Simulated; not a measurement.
Species: sulfur atom, S (charge 0, triplet).

Total electronic energies in hartree. Correlated levels leave the core frozen unless marked. UHF or UKS for open shells. No spin-orbit coupling. No relativistic terms. CBS marks a two-point X^-3 extrapolation of the correlation energy; Hartree-Fock from the larger set (for Q and 5 zeta extrapolated as (X+1)exp(-9√X)). [CCSD(T)-MP2]/basis is that difference in the basis named.

| level | program | energy (Eh) |
|---|---|---|
| HF/cc-pV(D+d)Z | unnamed code | -397.49702 |
| PBE-QIDH/def2-TZVPD | unnamed code | -397.88853 |
| RPA@PBE/cc-pV(Q+d)Z | unnamed code | -397.76473 |
| RPA@PBE/def2-QZVPP | unnamed code | -397.76210 |
| MP2/def2-TZVPPD | unnamed code | -397.61955 |
| MP2/CBS(cc-pV(Q+d)Z,cc-pV(5+d)Z) | unnamed code | -397.6507 |
| SCS-MP2/aug-cc-pVQZ | unnamed code | -397.64194 |
| CCSD/STO-3G | unnamed code | -393.13022 |
| CCSD/cc-pV(T+d)Z | unnamed code | -397.64968 |
| CCSD/def2-TZVPP | unnamed code | -397.64200 |
| CCSD/CBS(cc-pV(Q+d)Z,cc-pV(5+d)Z) | unnamed code | -397.6689 |
| CCSD(T)/6-31G | unnamed code | -397.49452 |
| CCSD(T)/aug-cc-pV(T+d)Z | unnamed code | -397.65728 |
| RI-MP2/CBS(def2-TZVPP,def2-QZVPP)+[CCSD(T)-MP2]/def2-TZVPP | unnamed code | -397.6778 |
| CCSD(T)/CBS(cc-pV(Q+d)Z,cc-pV(5+d)Z) | unnamed code | -397.6754 |

Totals of different functionals don't rank their quality; only differences between species are comparable.

The program is a code for electronic structure.
